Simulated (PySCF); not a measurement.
PySCF input (M06-L/def2-TZVPD):

```python
from pyscf import gto, scf, dft

mol = gto.M(
    atom='''
    C     1.33588083    0.17663357    0.00811228
    C     0.05820264    0.43851080   -0.00811815
    H     2.26699010    0.71990471    0.00550453
    H    -0.25405481    1.48851309   -0.03147361
    C    -1.05503693   -0.57138509    0.00208581
    H    -0.66476666   -1.58771845    0.02545578
    H    -1.69884812   -0.42434069    0.87312388
    H    -1.68359975   -0.45891440   -0.88509024
    ''',
    basis='def2-tzvpd',
    charge=0,
    spin=1,
    verbose=4,
)

mf = dft.UKS(mol, xc='m06l').density_fit(auxbasis='def2-universal-jkfit')
mf.grids.level = 4
mf.conv_tol = 1e-9
mf.max_cycle = 100
mf.max_memory = 1500
mf.kernel()
if not mf.converged:
    mf = mf.newton()
    mf.kernel(mf.make_rdm1())
for _ in range(2):
    mo, _, stable, _ = mf.stability(return_status=True)
    if stable:
        break
    mf.kernel(mf.make_rdm1(mo, mf.mo_occ))
mf.analyze()
```

End of the output:

```
Extra cycle  E= -117.245673916964  delta_E= 1.39e-10  |g|= 1.96e-05  |ddm|= 9.66e-05
converged SCF energy = -117.245673916964  <S^2> = 0.76206418  2S+1 = 2.012028
uhf_internal: lowest eigs of H = [0.83557307 0.83988922 0.84265083]
<class 'pyscf.df.df_jk.DFUKS'> wavefunction is stable in the internal stability analysis
**** SCF Summaries ****
Total Energy =                        -117.245673916964094
Nuclear Repulsion Energy =              64.421086579898926
One-electron Energy =                 -283.612257473243176
Two-electron Energy =                  101.945496976380156
Two-electron Coulomb Energy =          120.043123268448042
DFT Exchange-Correlation Energy =      -18.097626292067893
HOMO-LUMO gap [eV] =                     3.209159268815885
**** MO energy ****
                             alpha | beta                alpha | beta
MO #1   energy= -10.0589448004938  | -10.0586923230308  occ= 1 | 1
MO #2   energy= -10.0573460425601  | -10.0496399569455  occ= 1 | 1
MO #3   energy= -10.0505375598358  | -10.0440155674997  occ= 1 | 1
MO #4   energy= -0.756340677844236 | -0.746760368377583 occ= 1 | 1
MO #5   energy= -0.654607924304223 | -0.637835118861425 occ= 1 | 1
MO #6   energy= -0.512898858157786 | -0.490675111547453 occ= 1 | 1
MO #7   energy= -0.442035620973538 | -0.430607202271027 occ= 1 | 1
MO #8   energy= -0.383420843611405 | -0.38348156215127  occ= 1 | 1
MO #9   energy= -0.371870931980483 | -0.361054810818154 occ= 1 | 1
MO #10  energy= -0.345984775959995 | -0.340191110482137 occ= 1 | 1
MO #11  energy= -0.246576009736767 | -0.2350219573093   occ= 1 | 1
MO #12  energy= -0.200625250599195 | -0.0826908217370566 occ= 1 | 0
MO #13  energy= -0.0107166721638556 | -0.0031444279370767 occ= 0 | 0
MO #14  energy= 0.0165690344525339 | 0.0238534028292405 occ= 0 | 0
MO #15  energy= 0.0340185755185995 | 0.0398884763588056 occ= 0 | 0
MO #16  energy= 0.0413213411232248 | 0.0535792220998762 occ= 0 | 0
MO #17  energy= 0.0854138165496088 | 0.0857526115896598 occ= 0 | 0
MO #18  energy= 0.0875346353845873 | 0.0860776529571138 occ= 0 | 0
MO #19  energy= 0.0996119140340589 | 0.102454122377357  occ= 0 | 0
MO #20  energy= 0.129577635896134  | 0.128743063664231  occ= 0 | 0
MO #21  energy= 0.136300405766141  | 0.134900147123138  occ= 0 | 0
MO #22  energy= 0.140960315804183  | 0.153829554844694  occ= 0 | 0
MO #23  energy= 0.160832353227961  | 0.156265415317707  occ= 0 | 0
MO #24  energy= 0.16126560433316   | 0.163602623450124  occ= 0 | 0
MO #25  energy= 0.167549324647723  | 0.17269810647672   occ= 0 | 0
MO #26  energy= 0.206272183324956  | 0.213391686751141  occ= 0 | 0
MO #27  energy= 0.212503115916662  | 0.215287169365727  occ= 0 | 0
MO #28  energy= 0.216286416363755  | 0.21703250706604   occ= 0 | 0
MO #29  energy= 0.227863326009011  | 0.227352744938954  occ= 0 | 0
MO #30  energy= 0.229783299982313  | 0.228841453106248  occ= 0 | 0
MO #31  energy= 0.246466657468606  | 0.252233039898748  occ= 0 | 0
MO #32  energy= 0.252909098361198  | 0.2562452265166    occ= 0 | 0
MO #33  energy= 0.254426640959067  | 0.258808412036842  occ= 0 | 0
MO #34  energy= 0.257693952060937  | 0.266619802423808  occ= 0 | 0
MO #35  energy= 0.273698689120149  | 0.271926101785804  occ= 0 | 0
MO #36  energy= 0.274767685620664  | 0.27552900734984   occ= 0 | 0
MO #37  energy= 0.290831330090462  | 0.286560106839845  occ= 0 | 0
MO #38  energy= 0.300252560879967  | 0.303461116500013  occ= 0 | 0
MO #39  energy= 0.313382730006096  | 0.31150302033807   occ= 0 | 0
MO #40  energy= 0.318336315639424  | 0.327729281223654  occ= 0 | 0
MO #41  energy= 0.343143120695469  | 0.337127252253828  occ= 0 | 0
MO #42  energy= 0.344897441330697  | 0.350976818210863  occ= 0 | 0
MO #43  energy= 0.3718012350148    | 0.37978574872223   occ= 0 | 0
MO #44  energy= 0.391925578511832  | 0.393812740783522  occ= 0 | 0
MO #45  energy= 0.401703326498942  | 0.39747905079663   occ= 0 | 0
MO #46  energy= 0.411160551555638  | 0.410215779256544  occ= 0 | 0
MO #47  energy= 0.413575906065395  | 0.417464817882948  occ= 0 | 0
MO #48  energy= 0.418704000207153  | 0.423918202560285  occ= 0 | 0
MO #49  energy= 0.428707026305435  | 0.432147554408524  occ= 0 | 0
MO #50  energy= 0.430079846981707  | 0.43856462384473   occ= 0 | 0
MO #51  energy= 0.441498090862305  | 0.448722252728554  occ= 0 | 0
MO #52  energy= 0.4600410163611    | 0.45329666261092   occ= 0 | 0
MO #53  energy= 0.465250392321848  | 0.461417169508845  occ= 0 | 0
MO #54  energy= 0.505240387921802  | 0.5049049755184    occ= 0 | 0
MO #55  energy= 0.506613244388371  | 0.545012151611387  occ= 0 | 0
MO #56  energy= 0.550336461324937  | 0.558337712363274  occ= 0 | 0
MO #57  energy= 0.56618549372082   | 0.566009950908263  occ= 0 | 0
MO #58  energy= 0.567693096934112  | 0.570623203702881  occ= 0 | 0
MO #59  energy= 0.595299577982222  | 0.600668572776657  occ= 0 | 0
MO #60  energy= 0.600748476945049  | 0.601672272248618  occ= 0 | 0
MO #61  energy= 0.638487585567727  | 0.642940548141274  occ= 0 | 0
MO #62  energy= 0.663009454203479  | 0.664796284390117  occ= 0 | 0
MO #63  energy= 0.684992839490895  | 0.686124674467892  occ= 0 | 0
MO #64  energy= 0.688647192499711  | 0.687098879304907  occ= 0 | 0
MO #65  energy= 0.702783319949166  | 0.700590359646852  occ= 0 | 0
MO #66  energy= 0.705170120802519  | 0.701878518368982  occ= 0 | 0
MO #67  energy= 0.7249563427837    | 0.726737284179693  occ= 0 | 0
MO #68  energy= 0.737410662358868  | 0.739608168138703  occ= 0 | 0
MO #69  energy= 0.758559134276002  | 0.762040904412956  occ= 0 | 0
MO #70  energy= 0.784625230728246  | 0.791619469700972  occ= 0 | 0
MO #71  energy= 0.845637551653796  | 0.85051421501176   occ= 0 | 0
MO #72  energy= 0.866986089391738  | 0.874687996137478  occ= 0 | 0
MO #73  energy= 0.921924689783122  | 0.924484939324287  occ= 0 | 0
MO #74  energy= 0.967669750238521  | 0.982333322206181  occ= 0 | 0
MO #75  energy= 1.01721339306825   | 1.02536303336096   occ= 0 | 0
MO #76  energy= 1.03512265530771   | 1.03515976389866   occ= 0 | 0
MO #77  energy= 1.08908182869492   | 1.080640025504     occ= 0 | 0
MO #78  energy= 1.13366601119987   | 1.13451616456729   occ= 0 | 0
MO #79  energy= 1.15317349518162   | 1.1600727536814    occ= 0 | 0
MO #80  energy= 1.17602592857114   | 1.18230640851321   occ= 0 | 0
MO #81  energy= 1.27521630181043   | 1.28008176030764   occ= 0 | 0
MO #82  energy= 1.29271042277324   | 1.29525335683541   occ= 0 | 0
MO #83  energy= 1.38856585486561   | 1.39441102749429   occ= 0 | 0
MO #84  energy= 1.43846039643527   | 1.43541735817631   occ= 0 | 0
MO #85  energy= 1.45296702202755   | 1.46391598720502   occ= 0 | 0
MO #86  energy= 1.60548910853034   | 1.60577464097967   occ= 0 | 0
MO #87  energy= 1.62599577884722   | 1.6315169298485    occ= 0 | 0
MO #88  energy= 1.74688421837306   | 1.74238450108608   occ= 0 | 0
MO #89  energy= 1.76335735428673   | 1.76364261014571   occ= 0 | 0
MO #90  energy= 1.77052848933585   | 1.77542925411158   occ= 0 | 0
MO #91  energy= 1.80716143536204   | 1.81236180080748   occ= 0 | 0
MO #92  energy= 1.82372917139585   | 1.82571281649536   occ= 0 | 0
MO #93  energy= 1.8487307168909    | 1.86073426645575   occ= 0 | 0
MO #94  energy= 1.85726531048265   | 1.87256906674638   occ= 0 | 0
MO #95  energy= 1.87669491701345   | 1.87961680265161   occ= 0 | 0
MO #96  energy= 1.8848533026673    | 1.88630310813964   occ= 0 | 0
MO #97  energy= 1.93369772419615   | 1.92762146640146   occ= 0 | 0
MO #98  energy= 1.99791430553911   | 1.99961281543524   occ= 0 | 0
MO #99  energy= 2.00815179923906   | 2.00690561889884   occ= 0 | 0
MO #100 energy= 2.10456881871335   | 2.10942096250825   occ= 0 | 0
MO #101 energy= 2.12829759352095   | 2.12313565281787   occ= 0 | 0
MO #102 energy= 2.22480485763301   | 2.22177848985669   occ= 0 | 0
MO #103 energy= 2.32576103886713   | 2.3220453322358    occ= 0 | 0
MO #104 energy= 2.33024111469087   | 2.33472898660514   occ= 0 | 0
[...]
```

It need not be the lowest isomer of its formula.
